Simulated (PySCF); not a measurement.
# `C=C=CCOC` in a uniform electric field

Compound: C5H8O.
Cartesian coordinates in Å at the PBE0-D3(BJ)/def2-SVP level; atoms count from 1:
```
atom  x, y, z in Å
C1     2.610   -1.162    0.486
C2     1.497   -0.492    0.638
C3     0.382    0.183    0.764
C4    -0.557    0.502   -0.373
O5    -1.867    0.072   -0.136
C6    -2.021   -1.315   -0.165
H7     2.637   -2.251    0.595
H8     3.552   -0.654    0.252
H9     0.089    0.555    1.755
H10   -0.156    0.077   -1.314
H11   -0.617    1.595   -0.498
H12   -1.713   -1.744   -1.139
H13   -3.087   -1.534   -0.009
H14   -1.437   -1.822    0.626
```

Level: PBE0/def2-SVPD (PySCF); nuclei fixed, core orbitals frozen in the response. Permanent dipole (0.936, -0.790, -0.200) D (1 au = 2.5417 D). Static polarisability (au):

```
x    91.82 -12.45   1.44
y   -12.45  64.25   0.26
z     1.44   0.26  53.96
```

Only the terms in μ and α are kept: μ(F) = μ + αF and ΔE = −μ·F − ½ F·αF.

A field of 0.005 au (0.257 V/Å) is applied along each axis in both senses. Find the induced dipole, the size of the total dipole and the two energy terms.

```tsv
field along	induced x (D)	induced y (D)	induced z (D)	total size (D)	−μ·F (kJ/mol)	−½F·αF (kJ/mol)
+x	1.167	-0.158	0.018	2.314	-4.834	-3.013
−x	-1.167	0.158	-0.018	0.707	+4.834	-3.013
+y	-0.158	0.817	0.003	0.803	+4.080	-2.109
−y	0.158	-0.817	-0.003	1.954	-4.080	-2.109
+z	0.018	0.003	0.686	1.329	+1.033	-1.771
−z	-0.018	-0.003	-0.686	1.502	-1.033	-1.771
```

For the field (-0.0050, -0.0005, 0.0045) au, what is the induced dipole, and what angle does it make with the field?

αF = (-1.135, 0.080, 0.599) D, at 16.2° to the field. The polarisability along this direction, F·αF/F², is 72.00 au, against a mean of 70.01 au.

Which field along μ doubles the dipole in that direction (linear response)?

The polarisability along the dipole is 91.32 au, so F = 0.4883 au / 91.32 au = 0.0053 au = 0.27 V/Å; higher-order terms are ignored.

What field makes μF equal to kT at 298 K?

kT = 0.9437 × 10⁻³ Eh, so F = 0.00193 au = 9.94 MV/cm.

Induction energy −ᾱe²/2R⁴ of a unit charge at 10 Å, the molecule taken as a point?

R = 18.90 bohr, so the energy is −70.0/(2 × 18.90⁴) Eh = -0.721 kJ/mol. The charge–dipole term at its most favourable orientation, −μe/R², is -3.59 kJ/mol.

Isolated species at its PBE0-D3(BJ)/def2-SVP geometry (one conformer only).

Cost: the TDDFT PBE0/def2-SVPD run behind this (14 atoms in its input) took 41 s on one thread (processor not recorded).
